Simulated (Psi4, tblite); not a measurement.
Dimer CH4 ··· Br2 (SMILES C and BrBr) at R = 4.98 Å between the centres of mass, closest contact 2.74 Å (lowest of the rigid-body minima from ten starts at GFN2-xTB). Geometry in Å and degrees:

```
C
H 1 1.0891
H 1 1.0891 2 109.47
H 1 1.0891 2 109.47 3 120.00
H 1 1.0891 2 109.47 3 -120.00
Br 4 2.7425 1 171.14 2 -35.35
Br 6 2.3158 2 163.57 1 170.73
```

Computed with: GFN2-xTB (tblite); SAPT0/jun-cc-pVDZ, frozen core (Psi4); PBE/def2-TZVP, counterpoise-corrected (Psi4); PBE-D3(BJ)/def2-TZVP, counterpoise-corrected (Psi4); M06-2X/def2-TZVP, counterpoise-corrected (Psi4); HF/aug-cc-pVDZ, counterpoise-corrected (Psi4); MP2/aug-cc-pVDZ = Psi4 with DF-MP2/aug-cc-pVDZ, frozen core, counterpoise-corrected; SCS-MP2/aug-cc-pVDZ = DF-SCS-MP2/aug-cc-pVDZ, frozen core, counterpoise-corrected (Psi4 1.11).

**Question.** What interaction energy does each level give?

**Answer.** 
```
method                E_int / kJ/mol
--------------------  --------------
GFN2-xTB                       -5.61
PBE-D3(BJ)/def2-TZVP           -3.35
MP2/aug-cc-pVDZ                -0.90
PBE/def2-TZVP                  -0.83
M06-2X/def2-TZVP                0.06
SCS-MP2/aug-cc-pVDZ             0.47
SAPT0/jun-cc-pVDZ               0.48
HF/aug-cc-pVDZ                  5.07
```
